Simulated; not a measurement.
Born–Oppenheimer molecular dynamics of BH6N2 (9 atoms, charge 0, multiplicity 2). It starts at the highest image of a converged band, a first-order saddle point between two minima.

All numbers below come from an electronic-structure code, UKS CAM-B3LYP/def2-SVP.

| Property | Result |
| --- | --- |
| ensemble | NVE (velocity Verlet) |
| time step | 0.5 fs |
| steps asked | 200 |
| starting velocities drawn for | 300 K |
| seed | 4945 |

First frame:

```xyz
9
Properties=species:S:1:pos:R:3
B 0.003 -0.011 -0.167
H 0.015 -0.435 1.443
N 1.253 0.083 -0.787
H 2.115 -0.095 -0.290
H 1.391 0.332 -1.761
N -1.262 0.205 -0.725
H -2.111 0.111 -0.185
H -1.423 0.468 -1.692
H 0.020 -0.657 2.293
```

(1) What does the run give?

(2) What happens to the structure?

(3) How do temperature and energy run in time?

Answers

(1) All steps were run.

- steps done: 200
- time covered: 100 fs
- mean temperature over the second half: 388 K
- spread of the potential energy over the second half: 3.7 meV per atom
- mean potential energy of the second half above the start: -8.7 meV per atom

The conserved energy stayed within 0.42 meV per atom of its start (net change 0.083 meV per atom), so the integration is sound. A run of 0.1 ps of so small a system gives no equilibrium averages.

(2) Between its relaxed ends the band would form H2–H9 and break B1–H2. These pairs go: H2–H9 0.88 → 0.75 Å, B1–H2 1.66 → 5.80 Å. In the last frame they stand as after the step (other bonds may differ from the relaxed reactants and products). It ends as BH4N2 + H2. Pairs count as bonded within 1.25 times the sum of covalent radii (0.12 Å more for H–H). Another seed would give other details.

(3) 
```json
{"time (fs)": "0", "T (K)": "300", "potential energy less start (eV)": "0.000", "conserved less start (meV/atom)": "0.00"}
{"time (fs)": "5", "T (K)": "253", "potential energy less start (eV)": "0.042", "conserved less start (meV/atom)": "0.01"}
{"time (fs)": "10", "T (K)": "199", "potential energy less start (eV)": "0.093", "conserved less start (meV/atom)": "0.16"}
{"time (fs)": "15", "T (K)": "209", "potential energy less start (eV)": "0.084", "conserved less start (meV/atom)": "0.13"}
{"time (fs)": "20", "T (K)": "183", "potential energy less start (eV)": "0.109", "conserved less start (meV/atom)": "0.30"}
{"time (fs)": "25", "T (K)": "204", "potential energy less start (eV)": "0.091", "conserved less start (meV/atom)": "0.39"}
{"time (fs)": "30", "T (K)": "269", "potential energy less start (eV)": "0.031", "conserved less start (meV/atom)": "0.33"}
{"time (fs)": "35", "T (K)": "360", "potential energy less start (eV)": "-0.052", "conserved less start (meV/atom)": "0.25"}
{"time (fs)": "40", "T (K)": "416", "potential energy less start (eV)": "-0.103", "conserved less start (meV/atom)": "0.19"}
{"time (fs)": "45", "T (K)": "474", "potential energy less start (eV)": "-0.157", "conserved less start (meV/atom)": "0.02"}
{"time (fs)": "50", "T (K)": "451", "potential energy less start (eV)": "-0.136", "conserved less start (meV/atom)": "0.09"}
{"time (fs)": "55", "T (K)": "430", "potential energy less start (eV)": "-0.116", "conserved less start (meV/atom)": "0.11"}
{"time (fs)": "60", "T (K)": "399", "potential energy less start (eV)": "-0.089", "conserved less start (meV/atom)": "0.10"}
{"time (fs)": "65", "T (K)": "339", "potential energy less start (eV)": "-0.033", "conserved less start (meV/atom)": "0.30"}
{"time (fs)": "70", "T (K)": "336", "potential energy less start (eV)": "-0.029", "conserved less start (meV/atom)": "0.32"}
{"time (fs)": "75", "T (K)": "354", "potential energy less start (eV)": "-0.046", "conserved less start (meV/atom)": "0.28"}
{"time (fs)": "80", "T (K)": "369", "potential energy less start (eV)": "-0.060", "conserved less start (meV/atom)": "0.28"}
{"time (fs)": "85", "T (K)": "409", "potential energy less start (eV)": "-0.097", "conserved less start (meV/atom)": "0.16"}
{"time (fs)": "90", "T (K)": "443", "potential energy less start (eV)": "-0.129", "conserved less start (meV/atom)": "0.01"}
{"time (fs)": "95", "T (K)": "427", "potential energy less start (eV)": "-0.115", "conserved less start (meV/atom)": "0.07"}
{"time (fs)": "100", "T (K)": "409", "potential energy less start (eV)": "-0.098", "conserved less start (meV/atom)": "0.08"}
```

Run time: 3.6 min on 4 threads of Intel(R) Xeon(R) Platinum 8259CL CPU @ 2.50GHz (Skylake/Cascade Lake), with other jobs on the host, peak memory 0.2 GiB.
